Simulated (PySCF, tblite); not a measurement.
# COS: changes of charge, part 3 of 3

tblite 0.8.0 and PySCF 2.14.0. Atoms count from 0.

## Step 27: Single point (COS): BLYP-D3(BJ)/ma-def2-TZVP

Geometry: PBE0-D3(BJ)/ma-def2-SVP, that of another charge or spin state.

The job: settings as JSON, then the geometry in Å.

```
{"job": {"kind": "sp", "xc": "BLYP", "basis": "ma-def2-TZVP", "d3": "d3bj", "grid": 3}, "charge": 0, "multiplicity": 1}
O     -1.283916     0.114734    -0.025304
C     -0.153994     0.101104    -0.016847
S      1.477937     0.081427    -0.004633
```

The program printed:

```text
coarse grid: 3800 points
cycle   1  E = -511.5095325807  dE =  4.796e-01  |g| = 7.121e-01  |ddm| = 1.682e+00
cycle   2  E = -510.6472784659  dE =  8.623e-01  |g| = 2.195e+00  |ddm| = 1.323e+00
cycle   3  E = -511.5501908608  dE = -9.029e-01  |g| = 3.846e-01  |ddm| = 1.187e+00
cycle   4  E = -511.5824294983  dE = -3.224e-02  |g| = 2.222e-01  |ddm| = 4.421e-01
cycle   5  E = -511.5957085453  dE = -1.328e-02  |g| = 4.804e-02  |ddm| = 1.719e-01
cycle   6  E = -511.5962857465  dE = -5.772e-04  |g| = 1.182e-02  |ddm| = 4.709e-02
cycle   7  E = -511.5963305887  dE = -4.484e-05  |g| = 1.647e-03  |ddm| = 1.221e-02
cycle   8  E = -511.5963314464  dE = -8.577e-07  |g| = 3.290e-04  |ddm| = 1.548e-03
final grid: 47080 points
cycle   9  E = -511.5955135894  dE = -1.042e-05  |g| = 6.636e-03  |ddm| = 2.671e-02
cycle  10  E = -511.5954680172  dE =  4.557e-05  |g| = 1.686e-02  |ddm| = 9.946e-03
cycle  11  E = -511.5955204019  dE = -5.238e-05  |g| = 1.579e-03  |ddm| = 7.746e-03
cycle  12  E = -511.5955204242  dE = -2.226e-08  |g| = 1.247e-03  |ddm| = 1.631e-03
cycle  13  E = -511.5955208868  dE = -4.626e-07  |g| = 1.409e-04  |ddm| = 9.971e-04
cycle  14  E = -511.5955208919  dE = -5.166e-09  |g| = 1.879e-05  |ddm| = 1.256e-04
converged SCF energy = -511.5955208919
```

Wall time 2 s (1 thread of Intel Xeon 6975P-C, shared host).

## Step 28: Single point (COS+ (doublet), O=C=[S+]): BLYP-D3(BJ)/ma-def2-TZVP

Geometry: PBE0-D3(BJ)/ma-def2-SVP.

The job: settings as JSON, then the geometry in Å.

```
{"job": {"kind": "sp", "xc": "BLYP", "basis": "ma-def2-TZVP", "d3": "d3bj", "grid": 3}, "charge": 1, "multiplicity": 2}
O     -1.283916     0.114734    -0.025304
C     -0.153994     0.101104    -0.016847
S      1.477937     0.081427    -0.004633
```

The program printed:

```text
final grid: 47080 points
cycle   1  E = -511.1328574036  dE =  2.551e-02  |g| = 3.446e-01  |ddm| = 5.360e-01
cycle   2  E = -510.6310238516  dE =  5.018e-01  |g| = 1.051e+00  |ddm| = 9.296e-01
cycle   3  E = -511.1896502778  dE = -5.586e-01  |g| = 1.118e-01  |ddm| = 6.725e-01
cycle   4  E = -511.1924993124  dE = -2.849e-03  |g| = 7.206e-02  |ddm| = 1.298e-01
cycle   5  E = -511.1950499900  dE = -2.551e-03  |g| = 3.337e-02  |ddm| = 6.023e-02
cycle   6  E = -511.1954367082  dE = -3.867e-04  |g| = 2.622e-03  |ddm| = 1.577e-02
cycle   7  E = -511.1954399844  dE = -3.276e-06  |g| = 7.287e-04  |ddm| = 2.522e-03
cycle   8  E = -511.1954403290  dE = -3.447e-07  |g| = 1.526e-04  |ddm| = 7.777e-04
cycle   9  E = -511.1954403472  dE = -1.815e-08  |g| = 5.000e-05  |ddm| = 1.614e-04
cycle  10  E = -511.1954403493  dE = -2.152e-09  |g| = 1.512e-05  |ddm| = 5.442e-05
converged SCF energy = -511.1954403493
```

It took 2.5 s on 1 thread of Intel Xeon 6975P-C, shared host.

## Step 29: Single point (COS): BLYP-D3(BJ)/ma-def2-TZVP in acetonitrile

Geometry: PBE0-D3(BJ)/ma-def2-SVP.

The job: settings as JSON, then the geometry in Å.

```
{"job": {"kind": "sp", "xc": "BLYP", "basis": "ma-def2-TZVP", "d3": "d3bj", "grid": 3, "solvent": "acetonitrile"}, "charge": 0, "multiplicity": 1}
O     -1.285549     0.115590    -0.012459
C     -0.129637     0.103031    -0.008325
S      1.435466     0.086006    -0.002721
```

The program printed:

```text
final grid: 47080 points
cycle   1  E = -511.6013325450  dE =  1.065e-04  |g| = 3.292e-02  |ddm| = 7.936e-02
cycle   2  E = -511.5993244567  dE =  2.008e-03  |g| = 1.080e-01  |ddm| = 6.944e-02
cycle   3  E = -511.6015457685  dE = -2.221e-03  |g| = 5.214e-03  |ddm| = 5.243e-02
cycle   4  E = -511.6015500245  dE = -4.256e-06  |g| = 2.682e-03  |ddm| = 4.381e-03
cycle   5  E = -511.6015521744  dE = -2.150e-06  |g| = 3.100e-04  |ddm| = 2.147e-03
cycle   6  E = -511.6015521914  dE = -1.693e-08  |g| = 4.181e-05  |ddm| = 1.806e-04
cycle   7  E = -511.6015521917  dE = -3.580e-10  |g| = 8.804e-06  |ddm| = 3.774e-05
converged SCF energy = -511.6015521917
```

Wall time 0.97 s (1 thread of Intel Xeon 6975P-C, shared host).

## Step 30: Single point (COS+ (doublet), O=C=[S+]): BLYP-D3(BJ)/ma-def2-TZVP in acetonitrile

Geometry: PBE0-D3(BJ)/ma-def2-SVP.

The job: settings as JSON, then the geometry in Å.

```
{"job": {"kind": "sp", "xc": "BLYP", "basis": "ma-def2-TZVP", "d3": "d3bj", "grid": 3, "solvent": "acetonitrile"}, "charge": 1, "multiplicity": 2}
O     -1.283916     0.114734    -0.025304
C     -0.153994     0.101104    -0.016847
S      1.477937     0.081427    -0.004633
```

The program printed:

```text
final grid: 47080 points
cycle   1  E = -511.2993322099  dE =  1.655e-03  |g| = 7.722e-02  |ddm| = 9.559e-02
cycle   2  E = -511.2721698194  dE =  2.716e-02  |g| = 2.791e-01  |ddm| = 1.582e-01
cycle   3  E = -511.3017149775  dE = -2.955e-02  |g| = 6.203e-03  |ddm| = 1.195e-01
cycle   4  E = -511.3017276318  dE = -1.265e-05  |g| = 2.966e-03  |ddm| = 5.102e-03
cycle   5  E = -511.3017325154  dE = -4.884e-06  |g| = 8.216e-04  |ddm| = 2.847e-03
cycle   6  E = -511.3017328238  dE = -3.083e-07  |g| = 8.099e-05  |ddm| = 6.459e-04
cycle   7  E = -511.3017328285  dE = -4.717e-09  |g| = 3.479e-05  |ddm| = 9.491e-05
converged SCF energy = -511.3017328285
```

It took 1.5 s on 1 thread of Intel Xeon 6975P-C, shared host.

## Step 31: Single point (COS− (doublet)): BLYP-D3(BJ)/ma-def2-TZVP

Geometry: PBE0-D3(BJ)/ma-def2-SVP, that of another charge or spin state.

The job: settings as JSON, then the geometry in Å.

```
{"job": {"kind": "sp", "xc": "BLYP", "basis": "ma-def2-TZVP", "d3": "d3bj", "grid": 3}, "charge": -1, "multiplicity": 2}
O     -1.285549     0.115590    -0.012459
C     -0.129637     0.103031    -0.008325
S      1.435466     0.086006    -0.002721
```

The program printed:

```text
final grid: 47080 points
cycle   1  E = -511.2244197327  dE =  2.725e-01  |g| = 7.361e-01  |ddm| = 3.201e+01
cycle   2  E = -508.9237470252  dE =  2.301e+00  |g| = 2.208e+00  |ddm| = 3.204e+01
cycle   3  E = -511.4169646973  dE = -2.493e+00  |g| = 4.512e-01  |ddm| = 1.442e+00
cycle   4  E = -511.5226449268  dE = -1.057e-01  |g| = 2.947e-01  |ddm| = 2.277e+01
cycle   5  E = -511.5581994474  dE = -3.555e-02  |g| = 1.815e-01  |ddm| = 1.269e+01
cycle   6  E = -511.5691754280  dE = -1.098e-02  |g| = 8.258e-02  |ddm| = 1.412e+00
cycle   7  E = -511.5736604439  dE = -4.485e-03  |g| = 1.460e-02  |ddm| = 2.345e+00
cycle   8  E = -511.5737399741  dE = -7.953e-05  |g| = 9.918e-03  |ddm| = 1.093e+00
cycle   9  E = -511.5738133763  dE = -7.340e-05  |g| = 1.110e-03  |ddm| = 3.155e-01
cycle  10  E = -511.5738142818  dE = -9.055e-07  |g| = 4.383e-04  |ddm| = 6.599e-02
cycle  11  E = -511.5738144380  dE = -1.562e-07  |g| = 6.480e-05  |ddm| = 2.248e-02
cycle  12  E = -511.5738144417  dE = -3.724e-09  |g| = 1.204e-05  |ddm| = 4.420e-03
converged SCF energy = -511.5738144417
```

Run time: 3.1 s. Hardware: 1 thread of Intel Xeon 6975P-C, shared host.

## Step 32: Single point (COS): BLYP-D3(BJ)/ma-def2-TZVP

Geometry: PBE0-D3(BJ)/ma-def2-SVP, that of another charge or spin state.

The job: settings as JSON, then the geometry in Å.

```
{"job": {"kind": "sp", "xc": "BLYP", "basis": "ma-def2-TZVP", "d3": "d3bj", "grid": 3}, "charge": 0, "multiplicity": 1}
O     -1.250529     0.209146    -0.142020
C     -0.159797    -0.101864     0.268153
S      1.453568     0.192269    -0.174744
```

The program printed:

```text
coarse grid: 3800 points
cycle   1  E = -511.4256526645  dE =  3.825e-01  |g| = 8.111e-01  |ddm| = 1.596e+00
cycle   2  E = -509.4428635993  dE =  1.983e+00  |g| = 2.978e+00  |ddm| = 1.834e+00
cycle   3  E = -511.2567973686  dE = -1.814e+00  |g| = 9.716e-01  |ddm| = 1.908e+00
cycle   4  E = -511.5464099218  dE = -2.896e-01  |g| = 1.656e-01  |ddm| = 8.201e-01
cycle   5  E = -511.5518700537  dE = -5.460e-03  |g| = 8.373e-02  |ddm| = 1.772e-01
cycle   6  E = -511.5537352232  dE = -1.865e-03  |g| = 1.688e-02  |ddm| = 8.191e-02
cycle   7  E = -511.5538192051  dE = -8.398e-05  |g| = 4.593e-03  |ddm| = 1.866e-02
cycle   8  E = -511.5538257106  dE = -6.506e-06  |g| = 7.753e-04  |ddm| = 4.098e-03
final grid: 47080 points
cycle   9  E = -511.5524512509  dE = -2.547e-06  |g| = 6.506e-03  |ddm| = 1.835e-02
cycle  10  E = -511.5523579338  dE =  9.332e-05  |g| = 2.023e-02  |ddm| = 1.509e-02
cycle  11  E = -511.5524573438  dE = -9.941e-05  |g| = 2.924e-03  |ddm| = 1.376e-02
cycle  12  E = -511.5524597377  dE = -2.394e-06  |g| = 1.401e-03  |ddm| = 2.881e-03
cycle  13  E = -511.5524601145  dE = -3.768e-07  |g| = 1.210e-04  |ddm| = 8.187e-04
cycle  14  E = -511.5524601183  dE = -3.756e-09  |g| = 4.160e-05  |ddm| = 1.609e-04
converged SCF energy = -511.5524601183
```

It took 2 s on 1 thread of Intel Xeon 6975P-C, shared host.

## Step 33: Single point (COS− (doublet), [O-][C]=S): BLYP-D3(BJ)/ma-def2-TZVP

Geometry: PBE0-D3(BJ)/ma-def2-SVP.

The job: settings as JSON, then the geometry in Å.

```
{"job": {"kind": "sp", "xc": "BLYP", "basis": "ma-def2-TZVP", "d3": "d3bj", "grid": 3}, "charge": -1, "multiplicity": 2}
O     -1.250529     0.209146    -0.142020
C     -0.159797    -0.101864     0.268153
S      1.453568     0.192269    -0.174744
```

The program printed:

```text
final grid: 47080 points
cycle   1  E = -511.2345377125  dE =  3.139e-01  |g| = 6.883e-01  |ddm| = 1.960e+01
cycle   2  E = -508.4904480041  dE =  2.744e+00  |g| = 2.293e+00  |ddm| = 1.969e+01
cycle   3  E = -511.4491884709  dE = -2.959e+00  |g| = 4.982e-01  |ddm| = 1.555e+00
cycle   4  E = -511.5152562321  dE = -6.607e-02  |g| = 4.109e-01  |ddm| = 8.882e-01
cycle   5  E = -511.5843237474  dE = -6.907e-02  |g| = 1.663e-01  |ddm| = 4.300e-01
cycle   6  E = -511.5973316815  dE = -1.301e-02  |g| = 4.402e-02  |ddm| = 2.575e-01
cycle   7  E = -511.5982607327  dE = -9.291e-04  |g| = 1.604e-02  |ddm| = 2.543e-01
cycle   8  E = -511.5984364396  dE = -1.757e-04  |g| = 2.444e-03  |ddm| = 3.693e-02
cycle   9  E = -511.5984402821  dE = -3.842e-06  |g| = 7.678e-04  |ddm| = 8.220e-03
cycle  10  E = -511.5984406150  dE = -3.329e-07  |g| = 1.716e-04  |ddm| = 4.358e-03
cycle  11  E = -511.5984406347  dE = -1.968e-08  |g| = 8.427e-05  |ddm| = 5.144e-04
cycle  12  E = -511.5984406390  dE = -4.277e-09  |g| = 2.209e-05  |ddm| = 2.249e-04
converged SCF energy = -511.5984406390
```

Run time: 3 s. Hardware: 1 thread of Intel Xeon 6975P-C, shared host.

## Step 34: Single point (COS− (doublet), [O-][C]=S): BLYP-D3(BJ)/ma-def2-TZVP in acetonitrile

Geometry: PBE0-D3(BJ)/ma-def2-SVP.

The job: settings as JSON, then the geometry in Å.

```
{"job": {"kind": "sp", "xc": "BLYP", "basis": "ma-def2-TZVP", "d3": "d3bj", "grid": 3, "solvent": "acetonitrile"}, "charge": -1, "multiplicity": 2}
O     -1.250529     0.209146    -0.142020
C     -0.159797    -0.101864     0.268153
S      1.453568     0.192269    -0.174744
```

The program printed:

```text
final grid: 47080 points
cycle   1  E = -511.6857836611  dE = -2.099e-03  |g| = 3.221e-02  |ddm| = 1.237e+00
cycle   2  E = -511.6848406743  dE =  9.430e-04  |g| = 5.304e-02  |ddm| = 1.447e-01
cycle   3  E = -511.6864471165  dE = -1.606e-03  |g| = 1.214e-02  |ddm| = 9.345e-02
cycle   4  E = -511.6865116995  dE = -6.458e-05  |g| = 1.893e-03  |ddm| = 8.466e-03
cycle   5  E = -511.6865116373  dE =  6.221e-08  |g| = 2.001e-03  |ddm| = 3.670e-03
cycle   6  E = -511.6865135966  dE = -1.959e-06  |g| = 2.160e-04  |ddm| = 2.036e-03
cycle   7  E = -511.6865136215  dE = -2.488e-08  |g| = 8.437e-05  |ddm| = 3.331e-04
cycle   8  E = -511.6865136259  dE = -4.422e-09  |g| = 2.042e-05  |ddm| = 1.137e-04
converged SCF energy = -511.6865136259
```

Run time: 1.6 s. Hardware: 1 thread of Intel Xeon 6975P-C, shared host.

## Step 35: Changes of charge: BLYP-D3(BJ)/ma-def2-TZVP

This step combines the energies above: geometries from PBE0-D3(BJ)/ma-def2-SVP, zero-point and thermal terms from PBE0-D3(BJ)/ma-def2-SVP.

The job: settings as JSON, then the geometry in Å.

```
{"job": {"kind": "rx", "dirs": [1, -1], "geom": {"xc": "PBE0", "basis": "ma-def2-SVP", "d3": "d3bj", "grid": 1}, "hess": 1, "level": {"xc": "BLYP", "basis": "ma-def2-TZVP", "d3": "d3bj", "grid": 3, "solvents": ["acetonitrile"]}}, "charge": 0, "multiplicity": 1}
O     -1.285549     0.115590    -0.012459
C     -0.129637     0.103031    -0.008325
S      1.435466     0.086006    -0.002721
```

Output (the driver's rows laid out field by field):

```text
ionisation and electron attachment, BLYP-D3(BJ)/ma-def2-TZVP // PBE0-D3(BJ)/ma-def2-SVP

row 1
  change                  oxidation
  charge                  1
  multiplicity            2
  vertical_ev             11.0746
  vertical_s2             0.756
  formula                 COS
  smiles                  O=C=[S+]
  kept                    yes
  pieces                  1
  point_group             Cinfv
  adiabatic_electronic_ev 11.0139
  adiabatic_ev            10.9939
  free_energy_ev          10.9721
  s2                      0.755
  bonds_moved             1 2 1.565 1.632; 0 1 1.156 1.13
  spin_on                 2 S 0.852; 0 O 0.189
  charge_moved            2 S 0.601; 0 O 0.265; 1 C 0.134
  vertical_back_ev        10.8867
  relaxation_parent_ev    0.1272
  relaxation_ion_ev       0.0607
  reorganisation_ev       0.1879
  solution                solvent acetonitrile, absolute_potential_v 8.1166, solvation_parent_kj -3.56, solvation_ion_kj -279.07

row 2
  change                  reduction
  charge                  -1
  multiplicity            2
  vertical_ev             -0.7178
  vertical_s2             0.75
  formula                 COS
  smiles                  [O-][C]=S
  kept                    yes
  pieces                  1
  point_group             Cs
  adiabatic_electronic_ev -0.0477
  adiabatic_ev            0.0213
  free_energy_ev          0.0963
  s2                      0.753
  bonds_moved             1 2 1.565 1.699; 0 1 1.156 1.206
  spin_on                 1 C 0.559; 2 S 0.224; 0 O 0.217
  charge_moved            2 S -0.499; 1 C -0.294; 0 O -0.207
  vertical_back_ev        1.2512
  relaxation_parent_ev    1.2989
  relaxation_ion_ev       0.6701
  reorganisation_ev       1.969
  solution                solvent acetonitrile, absolute_potential_v 2.456, solvation_parent_kj -3.56, solvation_ion_kj -231.24
```

Run time: 22 s. Hardware: 1 thread of Intel Xeon 6975P-C, shared host.

Energy taken up on oxidation, or given off on reduction (eV; adiabatic with zero-point energy):

```
                    change    product  vertical  adiabatic  free energy  reorganisation  ⟨S²⟩
oxidation (multiplicity 2)   O=C=[S+]     11.07      10.99        10.97            0.19  0.76
reduction (multiplicity 2)  [O-][C]=S     -0.72       0.02         0.10            1.97  0.75
```

On oxidation to multiplicity 2 charge changes most on S2 (+0.60 e), O0 (+0.27 e), C1 (+0.13 e); the spin sits on S2 (0.85), O0 (0.19); the bond C1–S2 goes from 1.565 to 1.632 Å; the absolute potential is 8.12 V in acetonitrile.

On reduction to multiplicity 2 charge changes most on S2 (-0.50 e), C1 (-0.29 e), O0 (-0.21 e); the spin sits on C1 (0.56), S2 (0.22), O0 (0.22); the bond C1–S2 goes from 1.565 to 1.699 Å; the absolute potential is 2.46 V in acetonitrile.

## Step 36: Results

This closing draws on all 3 parts.

| quantity | value |
| --- | --- |
| strongest single infrared mode (GFN2-xTB) | 2198 cm⁻¹, 937 km/mol |
| zero-point energy (GFN2-xTB) | 5.7 kcal/mol |
| point group | Cinfv |
| rotational constants (main isotopes) | 6.08, 6.08 GHz |
| ionisation energy (wB97X-D3(BJ)/ma-def2-TZVP) | vertical 11.33 eV, adiabatic 11.20 eV |
| electron affinity (wB97X-D3(BJ)/ma-def2-TZVP) | vertical -0.89 eV, adiabatic 0.11 eV (unbound at the start geometry) |
| ionisation energy (BLYP-D3(BJ)/ma-def2-TZVP) | vertical 11.07 eV, adiabatic 10.99 eV |
| electron affinity (BLYP-D3(BJ)/ma-def2-TZVP) | vertical -0.72 eV, adiabatic 0.02 eV (unbound at the start geometry) |

In words: All 4 modes are real, so the xTB geometry is a minimum. The strongest single mode, at 2198 cm⁻¹, moves mainly C1. GFN2-xTB is a fitted tight-binding method: band positions and strengths are rough. Its intensities can rank the bands wrongly. Over 2 steps the energy fell by 0.019 eV; of the close pairs, C1–S2 changed most, 1.539 to 1.565 Å (PBE0/ma-def2-SVP). At wB97X-D3(BJ)/ma-def2-TZVP, relaxation with the zero-point term after oxidation moves the energy taken up from 11.33 eV (vertical) to 11.20 eV (adiabatic, with zero-point energy). At wB97X-D3(BJ)/ma-def2-TZVP, relaxation with the zero-point term after reduction moves the energy given off from -0.89 eV (vertical) to 0.11 eV (adiabatic, with zero-point energy).
